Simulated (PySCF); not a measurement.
## Run times of cluster calculations

Single jobs in PySCF with density fitting, those on clusters of several parts including the runs of the parts alone, on shared hosts, each launched as `OMP_NUM_THREADS=1 python cluster_run.py task.json out`; times are rough.

```tsv
system (of a reaction: its main species)	parts or species	job	basis functions	threads × CPU	wall time	peak memory (GiB)
GeH3F and acetonitrile	2	spin-spin couplings, B3LYP/pcJ-1, pcSseg-1 on Ge	209	1 × AMD EPYC 9R45 96-Core	20 s	0.88
phosphorus trifluoride and hydrogen sulfide	2	interaction energy with counterpoise and decomposition, wB97M-D3(BJ)/def2-TZVPD, grids of densities and orbitals	227	1 × AMD EPYC 9R45 96-Core	31 s	0.91
Li+ and 2 × ammonia	3	spin-spin couplings, B3LYP/pcJ-1	125	1 × AMD EPYC 9R45 96-Core	4.3 s	0.49
CH12OSi4	1	NMR shieldings, PBE0/pcSseg-1, charges and field gradients	190	1 × AMD EPYC 9R45 96-Core	17 s	0.98
hydrogen sulfide and carbon monoxide	2	NMR shieldings, PBE0/pcSseg-2, charges and field gradients	143	1 × AMD EPYC 9R45 96-Core	5 s	0.58
```

```json
{"system (of a reaction: its main species)": "B4H7N3", "parts or species": "1", "job": "NMR shieldings, PBE0/pcSseg-1, charges and field gradients", "basis functions": "154", "threads × CPU": "1 × AMD EPYC 9R45 96-Core"}
{"system (of a reaction: its main species)": "aluminium trifluoride and methylamine", "parts or species": "2", "job": "core levels, SCAN, 3 core holes", "basis functions": "155", "threads × CPU": "1 × AMD EPYC 9R45 96-Core"}
{"system (of a reaction: its main species)": "Si2H5O", "parts or species": "1", "job": "EPR g and hyperfine tensors, BHandHLYP/IGLO-III on O Si, pcH-1 on H", "basis functions": "173", "threads × CPU": "1 × AMD EPYC 9R45 96-Core"}
```

Task: Estimate wall time and peak memory of the jobs in the second table.

Result: B4H7N3, NMR shieldings: 7.4 s, 0.87 GiB; aluminium trifluoride and methylamine, core levels: 15 s, 0.52 GiB; Si2H5O, EPR g and hyperfine tensors: 10 s, 0.54 GiB.
